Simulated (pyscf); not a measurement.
**Atom transfer: `[O]1[SiH][O][SiH2]1` [doublet] + `[F][CH2][F]` → `[F][SiH]1[O][SiH2][O]1` + `[CH2][F]` [doublet]**

Gas phase, doublet surface, charge 0. Bonds broken: F9–C10. Bonds formed: Si1–F9. Structures and frequencies: ωB97X-D3(BJ)/def2-SVP in PySCF.

Transition state (Å):

```xyz
12

Si    -0.4227     0.7812     0.7582
O     -0.2016    -0.9256     0.8646
Si    -0.4828    -0.8985     2.5302
O     -0.7250     0.7684     2.4608
H     -1.1664    -0.1521    -3.0257
H      0.8478     1.4947     0.4504
H     -1.6816    -1.6742     2.9400
H      0.6958    -1.3023     3.3386
F     -1.0856     0.6398    -0.9392
C     -0.5564    -0.4765    -2.1769
F      0.7224    -0.1995    -2.2912
H     -0.7651    -1.4162    -1.6582
```

One imaginary mode, 1067i cm⁻¹; descent along it reached the two sides named, in the forms told below.

```
bond    change  reactant side (Å)  saddle  product side
------  ------  -----------------  ------  ------------
F9–C10  breaks              1.367   1.749           3.3
Si1–F9   forms                2.8   1.828         1.612
```

Electronic energies relative to the separated reactants (eV):

```tsv
level	barrier	reaction energy	reverse barrier
ωB97X-D3(BJ)/def2-TZVP	1.03	-1.75	2.78
PBE/def2-TZVP	0.50	-1.49	2.00
r²SCAN/def2-TZVP	0.53	-1.74	2.27
B3LYP-D3(BJ)/def2-TZVP	0.67	-1.72	2.39
PBE0-D3(BJ)/def2-TZVP	0.80	-1.61	2.41
M06-2X/def2-TZVP	0.96	-1.69	2.65
ωB97M-D3(BJ)/def2-TZVP	0.92	-1.77	2.69
HF/def2-TZVP	1.95	-1.95	3.90
```

With ωB97M-D3(BJ)/def2-TZVP energies and thermal terms (ideal gas, 1 atm, RRHO with modes under 100 cm⁻¹ raised to 100, one conformer, R ln 2 for chiral ones without a mode under 150 cm⁻¹), in eV:

```csv
T (K),ΔH‡,ΔG‡,ΔH,ΔG
298,0.89,1.37,-1.85,-1.86
600,0.94,1.83,-1.82,-1.89
900,0.98,2.27,-1.80,-1.93
1200,1.01,2.70,-1.79,-1.98
```

On the reactant side the descent ends in a complex of the two reactants, 0.16 eV under the separated species and 1.20 eV under the saddle at ωB97X-D3(BJ)/def2-TZVP. On the product side the descent ends in a complex of the two products, 0.14 eV under the separated species and 2.92 eV under the saddle at ωB97X-D3(BJ)/def2-TZVP. Both silicon species are four-membered rings closed by Si–O bonds; the two Si atoms sit close together across the ring. One saddle was located; it need not be the lowest between these sides. The angle at the transferred F is 127°, so the transfer is bent.
